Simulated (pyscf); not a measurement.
Structures and frequencies: ωB97X-D3(BJ)/def2-SVP in PySCF. MP2 and CC: frozen core, UHF for open shells. ΔMP2 is the change of the MP2 total energy from the triple- to the quadruple-zeta basis.

### Question
PBE/def2-TZVP puts the barrier of `[FH]` + `[NH2][SiH2][F]` → `[F][SiH2][F]` + `[NH3]` (four-centre exchange; singlet surface; F–H, N–Si broken, F–Si, H–N formed) at -1.0 kcal/mol and the reaction energy at -19.2 kcal/mol, from the separated reactants. What do PBE0-D3(BJ)/def2-TZVP, M06-2X/def2-TZVP, CCSD(T)/def2-TZVPP + ΔMP2(QZVPP) give on the same structures?

### Answer
PBE0-D3(BJ): ΔE‡ = 1.2 kcal/mol, ΔE = -18.0 kcal/mol; M06-2X: ΔE‡ = 3.6 kcal/mol, ΔE = -19.0 kcal/mol; CCSD(T): ΔE‡ = 6.7 kcal/mol, ΔE = -18.7 kcal/mol. PBE's barrier lies under all of them, by 2.2 to 7.7 kcal/mol. Its reaction energy matches one of them and lies within 1.2 kcal/mol of the others. On the reactant side the descent ends in a bound adduct, 8.6 kcal/mol under the separated species and 11.6 kcal/mol under the saddle at ωB97X-D3(BJ)/def2-TZVP. On the product side the descent ends in an adduct with a N–Si contact, 1.3 kcal/mol over the separated species and 20.3 kcal/mol under the saddle at ωB97X-D3(BJ)/def2-TZVP. In def2-SVP, where it was relaxed, this adduct lies under the separated species. The def2-TZVP value is a single point on that structure, so it doesn't show that the adduct is unbound in the larger basis. At PBE the saddle lies under the separated reactants, which points to a path from their complex (located at ωB97X-D3(BJ) alone). What is counted as broken (N–Si) persists as a longer contact in the product adduct; parting that adduct is a step of its own. At ωB97X-D3(BJ)/def2-TZVP the barrier from the zero used here is 3.0 kcal/mol. This is the saddle that the search found; another between the same sides may lie lower. The CCSD(T) − MP2 part came from the unnamed code, without density fitting, on the same reference.
